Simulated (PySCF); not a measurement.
Dissociation curve of CHF3, SMILES FC(F)F. The C2–H5 bond (C2 also carries F, F, F; H5 carries nothing else) is pulled apart rigidly from the PBE0/def2-TZVP optimised geometry.

RHF/cc-pVDZ (PySCF); UMP2/6-31G* = unrestricted MP2 (frozen core)/6-31G*, spherical d (PySCF); UCCSD(T) = CCSD(T) on UHF/cc-pVDZ, 4 core orbitals frozen run with PySCF 2.14.0.

Energies relative to the lowest point of each curve near equilibrium, in mEh:

```tsv
R / Å	RHF	UMP2/6-31G*
0.94	19.0	19.9
0.98	9.0	9.8
1.07	0.0	0.3
1.27	18.3	15.3
1.36	34.7	29.5
1.48	59.4	50.7
1.65	95.9	86.9
1.80	127.0	121.8
1.95	155.8	140.7
2.43	231.7	161.1
2.64	257.7	163.5
3.31	318.7	165.8
```

Task: Estimate the UCCSD(T) values at these points.

Result: 0.94: 22.9; 0.98: 11.9; 1.07: 0.6; 1.27: 12.8; 1.36: 26.1; 1.48: 46.2; 1.65: 75.1; 1.80: 98.9; 1.95: 119.7; 2.43: 163.1; 2.64: 169.7; 3.31: 174.2 (mEh).

The restricted form behind RHF keeps the bonding electrons paired and can't separate into open-shell fragments. The unrestricted determinant behind UMP2/6-31G*, UCCSD(T) is spin-contaminated at 1.65 to 3.78 Å (<S²> up to 1.0, against 0.00 for a pure singlet).
